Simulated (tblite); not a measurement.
# [C2H2P3]− (SMILES c1ppc[p-]1): GFN1-xTB

Aim: the energy difference between two shapes of [C2H2P3]− at GFN1-xTB, from 2 runs. The job is set up through a Python script.

The results are computed with tblite 0.8.0.

7 further runs of the same task are left out: 7 set aside as unsound or not needed.

## Step 1: Starting point

[C2H2P3]−: 7 atoms, total charge -1, spin state singlet. SMILES: `c1ppc[p-]1`. Geometry: optimised at GFN1-xTB.

Bond lengths: C1–P2 1.766 Å, P2–P3 2.064 Å, P3–C4 1.766 Å, C1–P5 1.740 Å, C4–P5 1.740 Å, C1–H6 1.091 Å, C4–H7 1.091 Å. Angles: C1–P2–P3 98.7°, P2–C1–P5 122.9°, P2–P3–C4 98.7°, P3–C4–P5 122.9°, C1–P5–C4 96.7°, P2–C1–H6 118.5°, P5–C1–H6 118.6°, P3–C4–H7 118.5°, P5–C4–H7 118.6°.

## Step 2: The harmonic vibrations at GFN1-xTB

input.xyz reads:

```xyz
7
start geometry
C     -0.871052     0.667599     0.733173
P      0.094872    -0.359349     1.797469
P      1.310253    -1.229754     0.374134
C      0.659819    -0.428730    -1.059622
P     -0.641006     0.724896    -0.990647
H     -1.646309     1.293701     1.176991
H      1.093422    -0.668374    -2.031507
```

job.py reads:

```python
import json
import numpy as np
from tblite.interface import Calculator
from tblite.interface import symbols_to_numbers
from ase.data import atomic_masses

symbols = list(map(str, np.loadtxt("input.xyz", skiprows=2, usecols=0, dtype=str, ndmin=1)))
numbers = np.array(symbols_to_numbers(symbols))
positions = np.loadtxt("input.xyz", skiprows=2, usecols=(1, 2, 3), ndmin=2) / 0.52917721

calculator = Calculator("GFN1-xTB", numbers, positions, charge=-1, uhf=0)
calculator.set("verbosity", 0)
calculator.set("accuracy", 0.01)
res = calculator.singlepoint()
h = 0.005  # bohr
n = positions.size
H, D = np.zeros((n, n)), np.zeros((n, 3))
for a in range(n):
    g, d = [], []
    for sign in (1, -1):
        x = positions.ravel().copy()
        x[a] += sign * h
        calculator.update(x.reshape(-1, 3))
        y = calculator.singlepoint()
        g.append(y.get('gradient').ravel())
        d.append(y.get('dipole'))
    H[a], D[a] = (g[0] - g[1]) / (2 * h), (d[0] - d[1]) / (2 * h)
mass = np.repeat(atomic_masses[numbers], 3)
H = (H + H.T) / 2 / np.sqrt(np.outer(mass, mass))
# project out translations and rotations
com = positions - atomic_masses[numbers] @ positions / atomic_masses[numbers].sum()
T = [np.tile(v, len(numbers)) for v in np.eye(3)] + [np.cross(com, v).ravel() for v in np.eye(3)]
U, sv, _ = np.linalg.svd((np.array(T) * np.sqrt(mass)).T)
Q = U[:, (sv > 1e-3 * sv.max()).sum():]
w, V = np.linalg.eigh(Q.T @ H @ Q)
freq = np.sign(w) * np.sqrt(np.abs(w)) * 5140.487
inten = (((Q @ V).T / np.sqrt(mass)) @ D) ** 2
inten = inten.sum(axis=1) * 974.88
print(f"E = {res.get('energy'):.8f} Eh, max gradient {np.abs(res.get('gradient')).max():.2e} Eh/bohr")
print("mode   frequency/cm^-1   IR/(km/mol)")
for i, (v, s) in enumerate(zip(freq, inten), 1):
    print(f"{i:4d} {v:14.2f} {s:14.3f}")
zpe = freq[freq > 0].sum() / 2 / 219474.63
print(f"imaginary modes: {(freq < -10).sum()}, zero-point energy {zpe:.6f} Eh = {zpe * 2625.4996:.4f} kJ/mol")
out = {k: np.asarray(res.get(k)).tolist() for k in ("energy", "gradient", "charges", "dipole", "orbital-energies", "orbital-occupations")}
out.update(symbols=symbols, positions=(positions * 0.529177210903).tolist(), frequencies=freq.tolist(), intensities=inten.tolist(), zpe=zpe)
json.dump(out, open("results.json", "w"))
```

Command:

```bash
python job.py
```

The program printed:

```text
E = -13.33919681 Eh, max gradient 1.20e-05 Eh/bohr
mode   frequency/cm^-1   IR/(km/mol)
   1         284.06          0.000
   2         313.57         26.878
   3         393.71          3.013
   4         452.87          0.067
   5         602.86          0.402
   6         685.48          0.000
   7         710.36         25.162
   8         738.63        171.586
   9         751.07         23.770
  10         868.18          0.305
  11         896.62         12.037
  12        1104.88          1.339
  13        1148.83          7.531
  14        2985.46        181.204
  15        2990.34         26.701
imaginary modes: 0, zero-point energy 0.034006 Eh = 89.2828 kJ/mol
```

It took 1.1 s on 1 thread of Intel Xeon at 2.50GHz (Skylake/Cascade Lake), shared host.

## Step 3: The distorted shape: energy and forces at GFN1-xTB

run.py reads:

```python
import json
import numpy as np
from tblite.interface import Calculator
from tblite.interface import symbols_to_numbers

geometry = """
C     -0.629927     0.472422     0.600085
P      0.303213    -0.524138     1.654875
P      1.537563    -1.407888     0.209645
C      0.889333    -0.615978    -1.179495
P     -0.403077     0.530632    -1.113195
H     -1.631800     1.280870     1.175940
H      1.321853    -0.855278    -2.145175
"""
lines = [l.split() for l in geometry.strip().splitlines()]
symbols = [l[0] for l in lines]
numbers = np.array(symbols_to_numbers(symbols))
positions = np.array([l[1:4] for l in lines], float) / 0.52917721

calculator = Calculator("GFN1-xTB", numbers, positions, charge=-1, uhf=0)
calculator.set("verbosity", 0)
calculator.set("accuracy", 0.1)
calculator.add("spin-polarization", 1.0)
sp = calculator.singlepoint()

print(f"Energy: {sp.get('energy') * 27.211386:.8f} eV")
eps = np.atleast_2d(sp.get("orbital-energies")) * 27.211386
occ = np.atleast_2d(sp.get("orbital-occupations"))
filled = occ.sum(axis=0) if eps.shape[0] == 1 else occ[0]
homo = np.nonzero(filled > 0.5)[0].max()
print("  MO   occupation   energy/eV")
for i in range(max(0, homo - 4), min(eps.shape[1], homo + 5)):
    print(f"{i + 1:4d} {filled[i]:10.4f} {eps[0, i]:12.4f}")
mu = sp.get("dipole") * 2.541746
print(f"dipole: {np.linalg.norm(mu):.4f} D, components " + " ".join(f"{c:.4f}" for c in mu))
q = sp.get("charges")
g = sp.get("gradient")
print("atom     charge      dE/dx        dE/dy        dE/dz   (Eh/bohr)")
for i, s in enumerate(symbols):
    print(f"{s:<2}{i + 1:<3} {q[i]:9.4f} {g[i, 0]:12.7f} {g[i, 1]:12.7f} {g[i, 2]:12.7f}")
print(f"gradient norm {np.linalg.norm(g):.6f} Eh/bohr")
out = {k: np.asarray(sp.get(k)).tolist() for k in ("energy", "gradient", "charges", "dipole", "orbital-energies", "orbital-occupations")}
out.update(symbols=symbols, positions=(positions * 0.529177210903).tolist())
json.dump(out, open("results.json", "w"))
```

Command:

```bash
python run.py
```

The program printed:

```text
Energy: -362.05265164 eV
  MO   occupation   energy/eV
   9     1.0000      -5.1854
  10     1.0000      -5.0818
  11     1.0000      -4.0990
  12     1.0000      -3.5323
  13     1.0000      -3.1748
  14     0.0000      -0.4565
  15     0.0000      -0.1253
  16     0.0000       1.5944
  17     0.0000       1.8095
dipole: 1.8914 D, components -1.2095 1.2061 -0.8123
atom     charge      dE/dx        dE/dy        dE/dz   (Eh/bohr)
C 1     -0.1867    0.0578411   -0.0476237   -0.0268490
P 2     -0.1502   -0.0127640    0.0125381   -0.0074246
P 3     -0.1490   -0.0006730    0.0042124   -0.0235490
C 4     -0.2336    0.0026938   -0.0040879    0.0108253
P 5     -0.0960    0.0095407   -0.0098808    0.0087498
H 6     -0.1272   -0.0561479    0.0450398    0.0340047
H 7     -0.0573   -0.0004906   -0.0001979    0.0042428
gradient norm 0.118510 Eh/bohr
```

It took 0.5 s on 1 thread of Intel Xeon at 2.50GHz (Skylake/Cascade Lake), shared host.

## Step 4: Results

At GFN1-xTB:

| quantity | value |
| --- | --- |
| first shape: total energy | -13.33920 Eh |
| first shape: HOMO energy | -3.16 eV |
| first shape: LUMO energy | -0.41 eV |
| first shape: HOMO–LUMO gap | 2.75 eV |
| first shape: largest force on an atom | 0.001 eV/Å |
| first shape: lowest harmonic wavenumber | 284 cm⁻¹ |
| first shape: highest harmonic wavenumber | 2990 cm⁻¹ |
| first shape: zero-point energy | 89.3 kJ/mol |
| distorted shape: total energy | -13.30519 Eh |
| distorted shape: HOMO energy | -3.17 eV |
| distorted shape: LUMO energy | -0.46 eV |
| distorted shape: HOMO–LUMO gap | 2.72 eV |
| distorted shape: largest force on an atom | 4.094 eV/Å |
| energy change with the atoms displaced | 0.925 eV |

What this shows: With the atoms displaced the energy rises by 0.93 eV (89.3 kJ/mol). All 15 modes (first shape) are real, so the shape is a minimum at this level. Mulliken charges (first shape) run from -0.25 on C1 to -0.06 on H7. Mulliken charges (distorted shape) run from -0.23 on C4 to -0.06 on H7.
